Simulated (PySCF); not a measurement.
Input for PySCF:
```python
from pyscf import gto, scf, dft

mol = gto.Mole()
mol.atom = '''
    C    -0.080734    0.514254    0.002024
    C     0.044777   -0.197533    1.290932
    C     0.044453   -0.188022   -1.292255
    H    -0.463600    1.520729    0.005251
    H     0.404199    0.470417    2.074071
    H     0.430184    0.478883   -2.064031
    H    -0.922652   -0.592384    1.631684
    H     0.725273   -1.044071    1.204624
    H     0.703359   -1.051180   -1.205875
    H    -0.927738   -0.554586   -1.649926
'''
mol.basis = 'def2-svp'
mol.charge = 2
mol.spin = 1
mol.verbose = 4
mol.build()

mf = dft.UKS(mol)
mf.xc = 'm062x'
mf.kernel()
mf.analyze()
```

What nuclear repulsion energy does M062X/def2-SVP in PySCF give?

75.9060 Eh

What number of basis functions does M062X/def2-SVP give?

77

Give the HOMO energy at the level M062X/def2-SVP.

-24.59 eV

What total energy does M062X/def2-SVP give?

-117.309345 Ha

Estimate the <S^2> that M062X/def2-SVP returns for this input.

0.754

These values belong to the state on which the SCF converged, which isn't shown to be the lowest.
